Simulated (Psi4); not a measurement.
# MP2/cc-pVDZ run of C2H7N (ethanamine)

Aim: the vertical ionisation energy of C2H7N (ethanamine) at MP2/cc-pVDZ, from 2 runs. 

The results are computed with Psi4 1.11.

**1. The structure to begin with**

The species is C2H7N (10 atoms), meant as a singlet with charge 0. As SMILES, `CCN`. Geometry: relaxed at PBE0-D4/def2-TZVP. This is one conformer, not always the lowest.

Bond lengths: C1–C2 1.521 Å, C2–N3 1.454 Å, C1–H4 1.094 Å, C1–H5 1.094 Å, C1–H6 1.094 Å, C2–H7 1.095 Å, C2–H8 1.095 Å, N3–H9 1.013 Å, N3–H10 1.013 Å. Some angles: C1–C2–N3 115.8°, C1–C2–H7 109.6°, C1–C2–H8 109.6°, N3–C2–H7 107.7°, N3–C2–H8 107.7°, C2–C1–H4 111.5°, C2–C1–H5 110.9°, C2–C1–H6 110.9°, C2–N3–H9 110.3°, C2–N3–H10 110.3°.

**2. The energy at MP2/cc-pVDZ**

input.json

```json
{
 "schema_name": "qcschema_input",
 "schema_version": 1,
 "molecule": {
  "schema_name": "qcschema_molecule",
  "schema_version": 2,
  "symbols": ["C", "C", "N", "H", "H", "H", "H", "H", "H", "H"],
  "geometry": [-1.48532473, 0.93163498, -0.98473628, 0.14947734, -1.23342424, -0.03401507, 2.26162423, -0.51948571, 1.5711183, -3.02998687, 0.24736515, -2.17620861, -0.36811865, 2.26502573, -2.10213134, -2.31869395, 1.97570866, 0.59318503, 0.90876929, -2.2894032, -1.64273892, -1.0191293, -2.57531876, 1.021208, 1.63310132, 0.41762947, 3.11842605, 3.42550655, 0.68370291, 0.64156202],
  "molecular_charge": 0,
  "molecular_multiplicity": 1,
  "fix_symmetry": "c1"
 },
 "driver": "energy",
 "model": {
  "method": "mp2",
  "basis": "cc-pVDZ"
 },
 "keywords": {
  "puream": true,
  "e_convergence": 1e-09,
  "d_convergence": 1e-08,
  "scf_type": "pk",
  "num_frozen_docc": 3,
  "mp2_type": "conv"
 }
}
```

Launch:

```
$ psi4 --qcschema input.json -n 1 --memory 1600MB
```

stdout:

```text
[...]
  Running in c1 symmetry.
[...]
  Nuclear repulsion =   83.057808106978555
[...]
  Multiplicity = 1
[...]
  Nalpha       = 13
  Nbeta        = 13
[...]
    Number of basis functions: 77
[...]
   @RHF iter   1:  -134.14751131135577   -4.90501e-01   5.65288e-03 ADIIS/DIIS
[...]
   @RHF iter  11:  -134.26242078406395   -1.37561e-11   8.09480e-09 DIIS
[...]
    Orbital Energies [Eh]
    ---------------------
    Doubly Occupied:
       1A    -15.534629     2A    -11.247307     3A    -11.218268
       4A     -1.174179     5A     -0.985803     6A     -0.827035
       7A     -0.667674     8A     -0.595244     9A     -0.565650
      10A     -0.563411    11A     -0.502776    12A     -0.477530
      13A     -0.382487
[...]
  @RHF Final Energy:  -134.26242078406395
   => Energetics <=
    Nuclear Repulsion Energy =             83.0578081069785554
    One-Electron Energy =                -345.1564716972986844
    Two-Electron Energy =                 127.8362428062561946
    Total Energy =                       -134.2624207840639485
[...]
 Multipole Moments:
 ------------------------------------------------------------------------------------
     Multipole            Electronic (a.u.)      Nuclear  (a.u.)        Total (a.u.)
 ------------------------------------------------------------------------------------
 L = 1.  Multiply by 2.5417464519 to convert [e a0] to [Debye]
 Dipole X            :          1.2935728           -1.5298814           -0.2363087
 Dipole Y            :         -0.7071827            1.1434262            0.4362435
 Dipole Z            :          0.8601286           -0.9842426           -0.1241141
 Magnitude           :                                                    0.5114240
[...]
	SCS-MP2 Total Energy (a.u.)        :  -134.73169398669086
	SOS-MP2 Total Energy (a.u.)        :  -134.69599101981919
	SCSN-MP2 Total Energy (a.u.)       :  -134.45093244914639
[...]
	SOS-PI-MP2 Total Energy (a.u.)     :  -134.76825272577838
[...]
	MP2 Total Energy (a.u.)            :  -134.73083821447500
[...]
```

The result, in JSON:

```text
{
 "driver": "energy",
 "model": {
  "method": "mp2",
  "basis": "cc-pVDZ"
 },
 "success": true,
 "return_result": -134.730838214475,
 "properties": {
  "calcinfo_nbasis": 77,
  "calcinfo_nmo": 77,
  "calcinfo_nalpha": 13,
  "calcinfo_nbeta": 13,
  "calcinfo_natom": 10,
  "nuclear_repulsion_energy": 83.05780810697856,
  "return_energy": -134.730838214475,
  "scf_one_electron_energy": -345.1564716972987,
  "scf_two_electron_energy": 127.8362428062562,
  "scf_dipole_moment": [-0.23630867178333625, 0.4362435179358847, -0.1241140742915533],
  "scf_total_energy": -134.26242078406395,
  "scf_iterations": 11,
  "mp2_same_spin_correlation_energy": -0.1071089006150139,
  "mp2_opposite_spin_correlation_energy": -0.3613085297960339,
  "mp2_singles_energy": 0.0,
  "mp2_doubles_energy": -0.4684174304110478,
  "mp2_correlation_energy": -0.4684174304110513,
  "mp2_total_energy": -134.730838214475
 }
}
```

Wall time 2.5 s (1 thread of AMD EPYC 9R45 (Zen 5), shared host); peak memory 0.33 GiB.

**3. The doublet cation, same level**

c2h7n.xyz

```xyz
10
C2H7N
C     -0.786000     0.493000    -0.521100
C      0.079100    -0.652700    -0.018000
N      1.196800    -0.274900     0.831400
H     -1.603400     0.130900    -1.151600
H     -0.194800     1.198600    -1.112400
H     -1.227000     1.045500     0.313900
H      0.480900    -1.211500    -0.869300
H     -0.539300    -1.362800     0.540400
H      0.864200     0.221000     1.650200
H      1.812700     0.361800     0.339500
```

job.py

```python
import psi4

psi4.set_memory(1600000000)
psi4.set_num_threads(1)
psi4.set_output_file('run.log', False)

with open('c2h7n.xyz') as f:
    atoms = ''.join(f.readlines()[2:])
mol = psi4.geometry('1 2\n' + atoms + 'symmetry c1\nno_reorient\nno_com')

psi4.set_options({
    'basis': 'cc-pVDZ',
    'reference': 'uhf',
    'puream': True,
    'e_convergence': 1e-09,
    'd_convergence': 1e-08,
    'scf_type': 'pk',
    'num_frozen_docc': 3,
    'mp2_type': 'conv',
    'maxiter': 200,
})

E = psi4.energy('mp2')
print(f'total energy {E:.8f} hartree = {E * 27.211386:.5f} eV')
```

Launch:

```
$ python job.py
```

run.log:

```text
[...]
  Running in c1 symmetry.
[...]
  Nuclear repulsion =   83.057808047011150
[...]
  Multiplicity = 2
[...]
  Nalpha       = 13
  Nbeta        = 12
[...]
    Number of basis functions: 77
[...]
   @UHF iter   1:  -133.87278014082091   -2.15770e-01   4.21172e-03 ADIIS/DIIS
[...]
   @UHF iter  16:  -133.96430187427711   -2.41585e-12   4.38142e-09 DIIS
[...]
   @S^2 Observed:                7.607745923E-01
[...]
    Orbital Energies [Eh]
    ---------------------
    Alpha Occupied:
       1A    -15.970988     2A    -11.500922     3A    -11.436734
       4A     -1.569078     5A     -1.245173     6A     -1.091706
       7A     -1.022036     8A     -0.932218     9A     -0.896131
      10A     -0.815892    11A     -0.748105    12A     -0.723991
      13A     -0.705269
    Alpha Virtual:
      14A     -0.054109    15A      0.000076    16A      0.022260
      17A      0.056661    18A      0.075570    19A      0.094324
      20A      0.107579    21A      0.143389    22A      0.197727
      23A      0.378517    24A      0.399575    25A      0.415130
[...]
  @UHF Final Energy:  -133.96430187427711
   => Energetics <=
    Nuclear Repulsion Energy =             83.0578080470111502
    One-Electron Energy =                -337.8636701323006264
    Two-Electron Energy =                 120.8415602110123643
    Total Energy =                       -133.9643018742771119
  UHF NO Occupations:
  HONO-2 :   11  A 1.9985642
  HONO-1 :   12  A 1.9979706
[...]
 Multipole Moments:
 ------------------------------------------------------------------------------------
     Multipole            Electronic (a.u.)      Nuclear  (a.u.)        Total (a.u.)
 ------------------------------------------------------------------------------------
 L = 1.  Multiply by 2.5417464519 to convert [e a0] to [Debye]
 Dipole X            :         -5.8356416            7.0477336            1.2120920
 Dipole Y            :          4.7048642           -4.7224256           -0.0175614
 Dipole Z            :         -3.4729998            4.3386222            0.8656224
 Magnitude           :                                                    1.4895562
[...]
	SCS-MP2 Total Energy (a.u.)        :  -134.39253689707769
	SOS-MP2 Total Energy (a.u.)        :  -134.36064146725982
	SCSN-MP2 Total Energy (a.u.)       :  -134.13270974371548
[...]
	SOS-PI-MP2 Total Energy (a.u.)     :  -134.42669806609027
[...]
	MP2 Total Energy (a.u.)            :  -134.39027115788301
[...]
```

The script printed:

```text
total energy -134.39027116 hartree = -3656.94554 eV
```

Wall time 2.9 s (1 thread of AMD EPYC 9R45 (Zen 5), shared host); peak memory 0.35 GiB.

**4. Outcome**

At MP2/cc-pVDZ, 3 core orbitals frozen:

| quantity | value |
| --- | --- |
| singlet C2H7N: total energy | -134.73084 Eh |
| singlet C2H7N: HOMO energy (Hartree–Fock orbitals) | -10.41 eV |
| singlet C2H7N: LUMO energy (Hartree–Fock orbitals) | 4.92 eV |
| singlet C2H7N: HOMO–LUMO gap (Hartree–Fock orbitals) | 15.33 eV |
| singlet C2H7N: correlation energy (3 core orbitals frozen) | -468.4 mEh |
| doublet cation: total energy | -134.39027 Eh |
| doublet cation: HOMO energy (Hartree–Fock orbitals) (highest over α and β) | -19.14 eV |
| doublet cation: LUMO energy (Hartree–Fock orbitals) (lowest over α and β) | -5.99 eV |
| doublet cation: correlation energy (3 core orbitals frozen) | -426.0 mEh |
| doublet cation: ⟨S²⟩ of the reference determinant | 0.761 |
| vertical ionisation energy (to the doublet cation) | 9.267 eV |

The vertical ionisation energy comes to 9.27 eV (214 kcal/mol).
